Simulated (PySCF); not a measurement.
# LiF (SMILES [Li][F]): B2PLYP/cc-pVTZ

What is the energy change on altering one bond length of LiF at B2PLYP/cc-pVTZ? The job is set up through a Python script.

The results are computed with PySCF 2.14.0.

5 further runs of the same task are left out: 5 set aside as unsound or not needed.

**1. The molecule**

LiF: 2 atoms, total charge 0, spin state singlet. SMILES: `[Li][F]`. The shape is that of a PBE0-D4/def2-TZVP optimisation.

Bond lengths: Li1–F2 1.560 Å.

**2. A single-point energy at B2PLYP/cc-pVTZ**

File calc.py:

```python
# [Li][F]
from pyscf import gto, dft, mp

mol = gto.M(
    atom='Li -0.664430 0.218370 -0.344950; F 0.664430 -0.218370 0.344950',
    verbose=3,
    basis='cc-pvtz',
    max_memory=1860,
    charge=0,
)

mf = dft.RKS(mol)
mf.xc = '0.53*HF + 0.47*B88, 0.73*LYP'
mf.grids.level = 5
mf.conv_tol = 1e-10
mf.kernel()
if not mf.converged:
    mf = mf.newton().run(mf.mo_coeff, mf.mo_occ)

pt = mp.MP2(mf, frozen=1).run()
energy = mf.e_tot + 0.27 * pt.e_corr
print('PT2 part  %.8f' % (0.27 * pt.e_corr))
print('E = %.10f Eh' % energy)
```

Run with:

```
$ OMP_NUM_THREADS=1 python calc.py
```

Log:

```text
converged SCF energy = -107.308792384663
E(RMP2) = -107.653754084907  E_corr = -0.344961700244848
E(SCS-RMP2) = -107.645502770814  E_corr = -0.336710386151134
PT2 part  -0.09313966
E = -107.4019320437 Eh
```

It took 3.3 s on 1 thread of Arm Neoverse V1, shared host; peak memory 0.28 GiB.

**3. The distorted shape at the same level**

File calc.py:

```python
from pyscf import gto, dft, mp

mol = gto.M(
    atom='Li -0.863741 0.283875 -0.448426; F 0.664430 -0.218370 0.344950',
    basis='cc-pvtz',
    spin=0,
    max_memory=1860,
    verbose=3,
    charge=0,
)

ks = dft.RKS(mol)
ks.xc = '0.53*HF + 0.47*B88, 0.73*LYP'
ks.conv_tol = 1e-10
ks.grids.level = 5
ks.kernel()
if not ks.converged:
    ks = ks.newton().run(ks.mo_coeff, ks.mo_occ)

pt = mp.MP2(ks, frozen=1).run()
e_final = ks.e_tot + 0.27 * pt.e_corr
print('PT2 part  %.8f' % (0.27 * pt.e_corr))
print('E = %.10f Eh' % e_final)
```

Run with:

```
$ OMP_NUM_THREADS=1 python calc.py
```

Log:

```text
converged SCF energy = -107.297535397768
E(RMP2) = -107.646437640874  E_corr = -0.348902243106137
E(SCS-RMP2) = -107.637904568623  E_corr = -0.340369170854729
PT2 part  -0.09420361
E = -107.3917390034 Eh
```

Wall time 3.3 s (1 thread of Arm Neoverse V1, shared host); peak memory 0.28 GiB.

**4. Results**

At B2PLYP/cc-pVTZ, 1 core orbital frozen:

```
                                                          quantity          value
                                         first shape: total energy  -107.40193 Eh
                             first shape: dipole moment (SCF part)         6.21 D
                    first shape: HOMO energy (SCF part's orbitals)       -9.79 eV
                    first shape: LUMO energy (SCF part's orbitals)       -0.75 eV
                  first shape: HOMO–LUMO gap (SCF part's orbitals)        9.04 eV
                                     distorted shape: total energy  -107.39174 Eh
                         distorted shape: dipole moment (SCF part)         7.17 D
                distorted shape: HOMO energy (SCF part's orbitals)       -9.12 eV
                distorted shape: LUMO energy (SCF part's orbitals)       -0.95 eV
              distorted shape: HOMO–LUMO gap (SCF part's orbitals)        8.16 eV
energy change with the Li1–F2 bond stretched from 1.560 to 1.794 Å       0.277 eV
```

What this shows: With the Li1–F2 bond stretched from 1.560 to 1.794 Å the energy rises by 0.28 eV (6.4 kcal/mol). The first shape isn't relaxed at this level, so the change isn't measured from a minimum.
